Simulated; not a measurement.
**Interaction energy ladder**

The pair of HF (SMILES F, atoms 1–2) and CH3NO (SMILES NC=O, atoms 3–8), both closed shells, in one local arrangement (a lower one may exist), relaxed at PBE0-D4/def2-TZVP:

| atom | x (Å) | y (Å) | z (Å) |
| --- | --- | --- | --- |
| F1 | -0.1072 | 0.3258 | -2.8829 |
| H2 | 0.3513 | 0.0858 | -2.0845 |
| N3 | -0.0045 | -0.1495 | 1.5099 |
| C4 | -0.0816 | 0.0101 | 0.1848 |
| O5 | 0.8317 | -0.2326 | -0.5845 |
| H6 | 0.8500 | -0.4896 | 1.9197 |
| H7 | -0.7847 | 0.0640 | 2.1040 |
| H8 | -1.0552 | 0.3860 | -0.1667 |

Computed with an electronic-structure code (basis: def2-TZVPPD, with def2-QZVPPD for the basis limit); correlated methods freeze the cores. B3LYP uses VWN-RPA correlation. Extrapolation: Hartree–Fock as exp(−7.88 √X), correlation as X^−2.97. Interaction energies count from these two fragments, frozen as in the pair, with the counterpoise correction; negative means bound.

(1) What is the interaction energy by CCSD(T) at an estimated basis limit (MP2 extrapolated from triple and quadruple zeta, plus CCSD(T) − MP2 in triple zeta)? (To be estimated.)

(2) Which atoms make the shortest contact between the fragments?

T1 diagnostic: at most 0.017.

Results:

(1) By the calculation: -11.90 kcal/mol. Hartree–Fock alone gives -10.78 kcal/mol at the basis limit. It counts from the two fragments frozen as in the pair.

The same quantity by other methods in triple zeta, and each one's difference from that estimate:
```csv
method,E_int (kcal/mol),difference
PBE-D4,-12.51,-0.61
revPBE-D4,-11.12,0.78
BLYP-D4,-11.69,0.21
r2SCAN-D4,-13.05,-1.15
B97M-V,-11.94,-0.04
PBE0-D4,-12.93,-1.04
B3LYP-D4,-12.52,-0.62
HSE06-D4,-12.89,-0.99
wB97X-V,-12.48,-0.59
wB97M-V,-12.28,-0.38
B2PLYP,-11.66,0.24
HF,-10.78,1.12
MP2,-11.04,0.85
CCSD,-10.99,0.91
CCSD(T),-11.18,0.72
```
Differences are method less estimate.

(2) H2 and O5, 1.61 Å apart.

Energy to bend the free fragments (PBE0-D4 minima) into their shapes in the pair, CCSD(T)/def2-TZVPPD: HF 0.67 kcal/mol; CH3NO 0.18 kcal/mol. This must be added to the interaction energy to get the binding energy from relaxed fragments.

Basis-set superposition shift (counterpoise-corrected less uncorrected): CCSD(T) 0.87; MP2 0.87; HF 0.06; PBE0-D4 0.07; wB97M-V 0.07 kcal/mol.

For scale, one of the runs: CCSD(T)/def2-TZVPPD, 222 basis functions, launched by `dft run in.yaml --threads 4 --pin off --events-out ev --progress --plain --max-ram 9574MiB`. Hardware: 4 CPU threads of an Arm Neoverse V1, shared host. Wall time 88 s; peak host memory 3.8 GiB.
